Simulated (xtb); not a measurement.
# C2H2FO+ (SMILES [O+]#CCF): GFN1-xTB

Aim: the vertical electron affinity of C2H2FO+ at GFN1-xTB, from 2 runs. 

Program for the calculation: xtb 6.7.1.

3 further runs of the same task are left out: 3 set aside as unsound or not needed.

## 1. The molecule

C2H2FO+: 6 atoms, total charge +1, spin state singlet. As SMILES, `[O+]#CCF`. The shape is that of a GFN2-xTB optimisation.

Bond lengths: O1–C2 1.108 Å, C2–C3 1.418 Å, C3–F4 1.351 Å, C3–H5 1.115 Å, C3–H6 1.114 Å. Angles: O1–C2–C3 178.4°, C2–C3–F4 110.5°, C2–C3–H5 110.4°, C2–C3–H6 110.6°, F4–C3–H5 108.6°, F4–C3–H6 108.6°, H5–C3–H6 108.1°.

## 2. Energy and gradient at GFN1-xTB

File coord:

```
$coord angs
    -1.2658000    -1.5939900     0.4171700  O
    -0.6112900    -0.7224300     0.2161600  C
     0.2499900     0.3693900    -0.0634000  C
     1.2090800     0.0022700    -0.9418400  F
     0.7421700     0.7258600     0.8708800  H
    -0.3241500     1.2189100    -0.4989700  H
$end
```

Command:

```
$ xtb coord --chrg 1 --gfn 1 --grad --parallel 1 > run.log 2> xtb.err
```

Log, shortened:

```text
* xtb version 6.7.1
[...]
          :  # basis functions                  20          :
[...]
          :  # electrons                        22          :
[...]
          :  Hamiltonian                  GFN1-xTB          :
[...]
          :  net charge                          1          :
          :  unpaired electrons                  0          :
[...]
   *** convergence criteria satisfied after 10 iterations ***
[...]
         ::                     SUMMARY                     ::
         :::::::::::::::::::::::::::::::::::::::::::::::::::::
         :: total energy             -14.546441222069 Eh    ::
         :: gradient norm              0.031049898731 Eh/a0 ::
         :: HOMO-LUMO gap              4.044340506841 eV    ::
         ::.................................................::
         :: SCC energy               -14.692013168730 Eh    ::
         :: -> electrostatic           0.210027994487 Eh    ::
         :: repulsion energy           0.146661776668 Eh    ::
         :: dispersion energy         -0.001089830006 Eh    ::
         :: halogen bond corr.         0.000000000000 Eh    ::
         :: add. restraining           0.000000000000 Eh    ::
         :: total charge               1.000000000000 e     ::
         :::::::::::::::::::::::::::::::::::::::::::::::::::::
[...]
        11        2.0000           -0.7827886             -21.3008 (HOMO)
        12                         -0.6341618             -17.2564 (LUMO)
[...]
     #   Z sym  total        # sym  WBO       # sym  WBO       # sym  WBO
 ---------------------------------------------------------------------------
     1   8 O    2.607 --     2 C    2.444
     2   6 C    3.687 --     1 O    2.444     3 C    1.102
     3   6 C    3.867 --     2 C    1.102     4 F    0.959     6 H    0.871
                             5 H    0.871
     4   9 F    1.098 --     3 C    0.959
     5   1 H    0.973 --     3 C    0.871
     6   1 H    0.973 --     3 C    0.871
 ---------------------------------------------------------------------------
[...]
          | TOTAL ENERGY              -14.546441222069 Eh   |
          | GRADIENT NORM               0.031049898731 Eh/α |
          | HOMO-LUMO GAP               4.044340506841 eV   |
           -------------------------------------------------
[...]
```

Standard error:

```text
normal termination of xtb
```

Run time: 0.021 s. Hardware: 1 thread of AMD EPYC 9R45 (Zen 5), shared host.

## 3. Doublet neutral C2H2FO

File .CHRG:

```
0
```

File .UHF:

```
1
```

File input.xyz:

```xyz
6

O     -1.26580000    -1.59399000     0.41717000
C     -0.61129000    -0.72243000     0.21616000
C      0.24999000     0.36939000    -0.06340000
F      1.20908000     0.00227000    -0.94184000
H      0.74217000     0.72586000     0.87088000
H     -0.32415000     1.21891000    -0.49897000
```

Command:

```
$ xtb input.xyz --gfn 1 --grad --json > out.txt
```

Log, shortened:

```text
* xtb version 6.7.1
[...]
          :  # basis functions                  20          :
[...]
          :  # electrons                        23          :
[...]
          :  Hamiltonian                  GFN1-xTB          :
[...]
          :  net charge                          0          :
          :  unpaired electrons                  1          :
[...]
   *** convergence criteria satisfied after 9 iterations ***
[...]
         ::                     SUMMARY                     ::
         :::::::::::::::::::::::::::::::::::::::::::::::::::::
         :: total energy             -15.005583837490 Eh    ::
         :: gradient norm              0.310705666085 Eh/a0 ::
         :: HOMO-LUMO gap              0.469783745622 eV    ::
         ::.................................................::
         :: SCC energy               -15.151155784151 Eh    ::
         :: -> electrostatic           0.051021292566 Eh    ::
         :: repulsion energy           0.146661776668 Eh    ::
         :: dispersion energy         -0.001089830006 Eh    ::
         :: halogen bond corr.         0.000000000000 Eh    ::
         :: add. restraining           0.000000000000 Eh    ::
         :: total charge               0.000000000000 e     ::
         :::::::::::::::::::::::::::::::::::::::::::::::::::::
[...]
        12        0.9999           -0.2841610              -7.7324 (HOMO)
        13        0.0001           -0.2668968              -7.2626 (LUMO)
[...]
     #   Z sym  total        # sym  WBO       # sym  WBO       # sym  WBO
 ---------------------------------------------------------------------------
     1   8 O    2.220 --     2 C    2.112
     2   6 C    3.357 --     1 O    2.112     3 C    1.133
     3   6 C    3.918 --     2 C    1.133     6 H    0.937     5 H    0.937
                             4 F    0.862
     4   9 F    1.002 --     3 C    0.862
     5   1 H    1.013 --     3 C    0.937
     6   1 H    1.013 --     3 C    0.937
 ---------------------------------------------------------------------------
[...]
          | TOTAL ENERGY              -15.005583837490 Eh   |
          | GRADIENT NORM               0.310705666085 Eh/α |
          | HOMO-LUMO GAP               0.469783745622 eV   |
           -------------------------------------------------
[...]
```

Standard error:

```text
normal termination of xtb
```

Run time: 0.021 s. Hardware: 1 thread of AMD EPYC 9R45 (Zen 5), shared host.

## 4. Summary of results

At GFN1-xTB:

| quantity | value |
| --- | --- |
| singlet C2H2FO+: total energy | -14.54644 Eh |
| singlet C2H2FO+: HOMO energy | -21.30 eV |
| singlet C2H2FO+: LUMO energy | -17.26 eV |
| singlet C2H2FO+: HOMO–LUMO gap | 4.04 eV |
| singlet C2H2FO+: dispersion energy | -2.86 kJ/mol |
| singlet C2H2FO+: largest force on an atom | 1.186 eV/Å |
| doublet neutral C2H2FO: total energy | -15.00558 Eh |
| doublet neutral C2H2FO: dipole moment | 3.13 D |
| doublet neutral C2H2FO: HOMO energy (partly filled) | -7.73 eV |
| doublet neutral C2H2FO: LUMO energy | -7.26 eV |
| doublet neutral C2H2FO: dispersion energy | -2.86 kJ/mol |
| doublet neutral C2H2FO: largest force on an atom | 11.030 eV/Å |
| vertical electron affinity (to the doublet neutral) | 12.494 eV |

What this shows: At fixed nuclei the extra electron is bound by 12.49 eV (1205 kJ/mol). The largest force (singlet C2H2FO+) is 1.19 eV/Å: the shape isn't a stationary point for this species at this level. No empirical shift is applied, and without it xTB methods put this difference several eV too high. Mulliken charges (doublet neutral C2H2FO) run from -0.35 on O1 to +0.32 on C2.
